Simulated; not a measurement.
```yaml
crystal:
  periodic: [false, false, false]
  atoms:
    - {symbol: C, position_ang: [-0.329003, -0.844373, 1.200658]}
    - {symbol: C, position_ang: [0.246729, 0.184088, 0.261319]}
    - {symbol: S, position_ang: [1.983035, 0.575857, 0.627088]}
    - {symbol: C, position_ang: [-0.109040, 0.027772, -1.247136]}
    - {symbol: C, position_ang: [-0.816323, 1.310713, -0.963920]}
    - {symbol: N, position_ang: [-0.516329, 1.466664, 0.270076]}
    - {symbol: H, position_ang: [0.200619, -1.795302, 1.107904]}
    - {symbol: H, position_ang: [-1.384858, -1.011585, 0.970090]}
    - {symbol: H, position_ang: [-0.246533, -0.497616, 2.231169]}
    - {symbol: H, position_ang: [2.426652, -0.690266, 0.555473]}
    - {symbol: H, position_ang: [-0.737295, -0.830133, -1.500295]}
    - {symbol: H, position_ang: [0.734156, 0.087262, -1.936301]}
    - {symbol: H, position_ang: [-1.431411, 1.982320, -1.561423]}
basis:
  gaussian: {orbitals: aug-pcseg-2}
magnetization: {spin_polarized: false, initial_magnetization: 2}
hamiltonian: {xc: {name: RPBE}}
accuracy: high
output: {forces: true}
```

```sh
$ dft run in.yaml --threads 4 --pin off --events-out ev --progress --plain --max-ram 10444MiB
```

Output, abridged:

```
Functional definition: RPBE
6503 factors; integrals over basis functions are off by at most 3.8e-9 eV
mean field evaluation 1: about -16554.8657 eV, gradient 1.0e2 eV
mean field evaluation 2: about -16554.8631 eV, gradient 1.0e2 eV
mean field evaluation 4: about -16575.9083 eV, gradient 5.5e1 eV
mean field evaluation 8: about -16583.5322 eV, gradient 7.6e0 eV
mean field evaluation 16: about -16583.8006 eV, gradient 2.7e-1 eV
mean field evaluation 64: about -16583.5225 eV, gradient 5.7e0 eV
mean field evaluation 96: about -16582.1070 eV, gradient 4.9e0 eV
mean field evaluation 128: about -16583.7282 eV, gradient 3.7e-2 eV
mean field -16583.81035794 eV, -609.4437897440 hartree, gradient 1.4e-8 eV, S^2 2.000000; 10 other end points of the search recorded, 0 dependent functions left out
reference -16583.81036661 eV, -609.4437900627 hartree; 28, 26 occupied and 413, 415 virtual orbitals, 6503 factors
Total energy: -16583.81036661 eV, -609.4437900627 hartree
Atom 0 at    -0.329003    -0.844373     1.200658 Å, force     0.076976    -0.500005     0.191275 eV/Å
Atom 1 at     0.246729     0.184088     0.261319 Å, force     0.469501    -0.379121     2.291770 eV/Å
Atom 2 at     1.983035     0.575857     0.627088 Å, force     0.359880     0.423754     0.006234 eV/Å
Atom 3 at    -0.109040     0.027772    -1.247136 Å, force     0.008228     1.049606     0.112434 eV/Å
Atom 4 at    -0.816323     1.310713    -0.963920 Å, force    -3.604142     1.976087    -6.575321 eV/Å
Atom 5 at    -0.516329     1.466664     0.270076 Å, force     2.294332    -1.264046     3.724522 eV/Å
Atom 6 at     0.200619    -1.795302     1.107904 Å, force     0.082698    -0.301188     0.034238 eV/Å
Atom 7 at    -1.384858    -1.011585     0.970090 Å, force    -0.172532    -0.002915    -0.082588 eV/Å
Atom 8 at    -0.246533    -0.497616     2.231169 Å, force     0.006057     0.033069     0.229058 eV/Å
Atom 9 at     2.426652    -0.690266     0.555473 Å, force     0.353549    -0.529032     0.086994 eV/Å
Atom 10 at    -0.737295    -0.830133    -1.500295 Å, force    -0.296914    -0.361356     0.300519 eV/Å
Atom 11 at     0.734156     0.087262    -1.936301 Å, force     0.404199     0.002247    -0.076368 eV/Å
Atom 12 at    -1.431411     1.982320    -1.561423 Å, force     0.018169    -0.147101    -0.242766 eV/Å
Dipole moment:     0.053097    -0.524317    -0.016366 e Å
```

It took 3 min on 4 threads of an Intel Xeon 6975P-C on a shared host, with 8.1 GiB of host memory at the peak.
